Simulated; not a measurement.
Mulliken charges of CH₂ClFO₂ (`OC(O)(F)Cl`) from PBE/def2-TZVPP (PBE0-D4/def2-TZVP geometry).

```
atom   x (Å)   y (Å)   z (Å)  charge (e)
  O1  -1.014   0.071   0.638      -0.232
  C2  -0.053  -0.102  -0.311       0.297
  O3   1.218  -0.109   0.177      -0.235
  F4  -0.343  -1.274  -0.902      -0.128
 Cl5  -0.101   1.181  -1.554      -0.118
  H6  -0.894   0.941   1.032       0.209
  H7   1.249  -0.776   0.875       0.207
```

Task: By hand: the dipole of these point charges (1 e Å = 4.8032 D).

Result: Σ q r = (0.061, 0.039, 0.414) e Å, of length 0.420 e Å = 2.02 D.

Task: How does the dipole of the full density compare? (An estimate is asked.)

Result: Computed: (0.075, 0.071, 0.506) e Å, 2.48 D; the point charges give 0.81 times that, at 3° from its direction.

Point charges leave out the atoms' own dipoles, such as those of lone pairs, and Mulliken's split depends on the basis, so the two needn't agree.

Wall-clock times of runs on this molecule (7 atoms): PBE0-D4/def2-TZVPP single point, 3.4 s; PBE0-D4/def2-TZVP relaxation, 31 s; PBE0-D4/def2-TZVP vibrational analysis, 1.9 min. They ran on 2 threads of Arm Neoverse V1. The hosts were shared, so the times are rough. The program was a development build.
